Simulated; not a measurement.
## Molecular dynamics of C2H7B

Input:

```yaml
crystal:
  periodic: [false, false, false]
  atoms:
    - { symbol: B, position_ang: [-0.406648, -0.190225, 0.713244] }
    - { symbol: H, position_ang: [0.785402, -0.015028, 1.143915] }
    - { symbol: C, position_ang: [1.52888, 0.127271, 0.025908] }
    - { symbol: H, position_ang: [1.634336, -0.788284, -0.55627] }
    - { symbol: H, position_ang: [1.336837, 0.995884, -0.603448] }
    - { symbol: H, position_ang: [2.414958, 0.291384, 0.643087] }
    - { symbol: C, position_ang: [-1.108251, -0.155949, -0.669233] }
    - { symbol: H, position_ang: [-2.116049, -0.573377, -0.618574] }
    - { symbol: H, position_ang: [-1.226232, 0.915906, -0.896727] }
    - { symbol: H, position_ang: [-0.566834, -0.607682, -1.5077] }
basis:
  gaussian: { orbitals: def2-SVP }
hamiltonian:
  xc: { name: BHLYP }
  dispersion: d4
md:
  timestep: 0.5
  n_steps: 200
  ensemble: nve
  temperature: 100.0
  initial_velocities: maxwell_boltzmann
  seed: 6795
```

Launched with:

```bash
$ dft run input.yaml --threads 2 --pin off --max-ram 3072MiB --backend cpu --events-out ev --progress --plain --runs-dir out
```

It starts at the highest image of a converged band. Of that band: Neighbouring images differ by up to 3.4 eV, so the band resolves the path poorly. A vibrational analysis at the climbing image gives one clearly imaginary mode, 1214i cm⁻¹: a first-order saddle point.

Output, in part (step lines, the closing report, with atoms numbered from 0):

```
md step     0: t =     0.00 fs  T =   100.0 K  F+E_penalty+E_count = -2856.30013171 eV  E_kin = 0.103408 eV  conserved = -2856.19672371 eV  (25 SCF iters)
md step     1: t =     0.50 fs  T =    97.3 K  F+E_penalty+E_count = -2856.29727417 eV  E_kin = 0.100600 eV  conserved = -2856.19667443 eV  (27 SCF iters)
md step     2: t =     1.00 fs  T =    89.5 K  F+E_penalty+E_count = -2856.28907621 eV  E_kin = 0.092541 eV  conserved = -2856.19653571 eV  (27 SCF iters)
md step     3: t =     1.50 fs  T =    78.7 K  F+E_penalty+E_count = -2856.27771471 eV  E_kin = 0.081361 eV  conserved = -2856.19635374 eV  (25 SCF iters)
md step     4: t =     2.00 fs  T =    67.5 K  F+E_penalty+E_count = -2856.26603618 eV  E_kin = 0.069845 eV  conserved = -2856.19619111 eV  (25 SCF iters)
md step     5: t =     2.50 fs  T =    58.5 K  F+E_penalty+E_count = -2856.25658319 eV  E_kin = 0.060480 eV  conserved = -2856.19610279 eV  (25 SCF iters)
md step     6: t =     3.00 fs  T =    52.8 K  F+E_penalty+E_count = -2856.25074232 eV  E_kin = 0.054629 eV  conserved = -2856.19611355 eV  (25 SCF iters)
md step     7: t =     3.50 fs  T =    50.4 K  F+E_penalty+E_count = -2856.24835821 eV  E_kin = 0.052150 eV  conserved = -2856.19620849 eV  (25 SCF iters)
[... lines left out ...]
Total energy: -2859.71894925 eV, -105.0927329977 hartree
Atom 0 at     0.004868     0.065976     0.382134 Å, force    -3.306475    -0.640790     2.946205 eV/Å
Atom 1 at    -0.425608     0.125605     1.678486 Å, force     0.575282     0.120156    -2.262463 eV/Å
Atom 2 at     1.485872     0.022867     0.143439 Å, force    -1.176608     0.600816    -0.654800 eV/Å
Atom 3 at     1.466618    -0.971005    -0.335868 Å, force     1.237225     0.409287    -0.328787 eV/Å
Atom 4 at     1.412964     0.895970    -0.547190 Å, force     1.363497    -0.624306    -0.253709 eV/Å
Atom 5 at     2.058202     0.183627     1.048464 Å, force     0.471011    -0.204644    -0.268061 eV/Å
Atom 6 at    -1.225719    -0.199095    -0.627022 Å, force     0.293805    -0.130708    -0.906725 eV/Å
Atom 7 at    -1.437228    -1.293649    -0.560624 Å, force    -0.186721     0.560424     0.612656 eV/Å
Atom 8 at    -2.087042     0.387877    -0.277510 Å, force    -0.040695    -0.492934     0.031577 eV/Å
Atom 9 at    -1.226482    -0.099027    -1.754024 Å, force     0.769679     0.402698     1.084107 eV/Å
Dipole moment:     0.042100    -0.018281    -0.153854 e Å
```

The steps, from the saved trajectory:

| time (fs) | T (K) | potential energy less start (eV) | conserved less start (meV/atom) |
| --- | --- | --- | --- |
| 0.0 | 100 | 0.000 | 0.00 |
| 3.0 | 53 | 0.049 | 0.06 |
| 6.0 | 35 | 0.068 | 0.03 |
| 9.0 | 36 | 0.066 | 0.04 |
| 12.0 | 54 | 0.048 | 0.04 |
| 15.0 | 64 | 0.037 | 0.03 |
| 18.0 | 79 | 0.022 | 0.09 |
| 21.0 | 284 | -0.190 | 0.10 |
| 24.0 | 964 | -0.891 | 0.22 |
| 27.0 | 2491 | -2.475 | -0.31 |
| 30.0 | 3247 | -3.260 | -0.52 |
| 33.0 | 2469 | -2.452 | -0.24 |
| 36.0 | 1378 | -1.321 | 0.05 |
| 39.0 | 1623 | -1.576 | -0.07 |
| 42.0 | 1503 | -1.447 | 0.38 |
| 45.0 | 3656 | -3.698 | -2.02 |
| 48.0 | 1798 | -1.755 | 0.12 |
| 51.0 | 722 | -0.641 | 0.19 |
| 54.0 | 1191 | -1.128 | 0.08 |
| 57.0 | 2735 | -2.725 | -0.03 |
| 60.0 | 2875 | -2.913 | -4.35 |
| 63.0 | 3381 | -3.428 | -3.49 |
| 66.0 | 1710 | -1.663 | 0.20 |
| 69.0 | 683 | -0.601 | 0.14 |
| 72.0 | 961 | -0.889 | 0.12 |
| 75.0 | 2435 | -2.414 | 0.06 |
| 78.0 | 2920 | -2.960 | -4.42 |
| 81.0 | 3414 | -3.463 | -3.56 |
| 84.0 | 2012 | -1.976 | 0.20 |
| 87.0 | 1174 | -1.111 | 0.04 |
| 90.0 | 1186 | -1.123 | 0.07 |
| 93.0 | 2153 | -2.121 | 0.11 |
| 96.0 | 2517 | -2.548 | -4.86 |
| 99.0 | 3360 | -3.410 | -3.93 |

The run went to its last step. Fragments with unpaired electrons part while the orbitals are held closed-shell, so from then on the energies and the motion are artefacts of the method.

The step under study would form H2–C3 and break B1–H2, B1–C3. These pairs go: H2–C3 1.35 → 2.45 Å, B1–H2 1.28 → 1.37 Å, B1–C3 2.08 → 1.50 Å. In the last frame they stand as before the step (other bonds may differ from the relaxed reactants and products). These pairs come and go: their bonding changes 9 times, last at 94 of 100 fs, so the outcome isn't settled. It ends as one piece, C2H7B. Pairs count as bonded within 1.25 times the sum of covalent radii (0.12 Å more for H–H).

Last frame:

```xyz
10
Properties=species:S:1:pos:R:3
B 0.005 0.066 0.382
H -0.426 0.126 1.679
C 1.486 0.023 0.143
H 1.467 -0.971 -0.336
H 1.413 0.896 -0.547
H 2.058 0.184 1.048
C -1.226 -0.199 -0.627
H -1.437 -1.294 -0.561
H -2.087 0.388 -0.278
H -1.226 -0.099 -1.754
```

The run took 2.8 min on 2 threads of Arm Neoverse V2 (shared host), peak memory 0.16 GiB.
